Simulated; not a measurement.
fcc Ag was calculated with RPBE (PAW).

Numerical settings: plane-wave cutoff 500 eV, 24×24×1 k mesh (along the axes of the cell as run), Fermi–Dirac smearing 0.1 eV, scalar-relativistic PAW data made under PBE.

Q: Predict the surface energy of the (111) face and work function of the (111) face.

A: 
- surface energy of the (111) face = 0.56 J/m²
- work function of the (111) face = 4.22 eV

Note: the PAW data were made under another functional than the one run.

The slab of 6 atoms is relaxed and unreconstructed.

Cost on a shared machine: roughly 4 core-minutes.
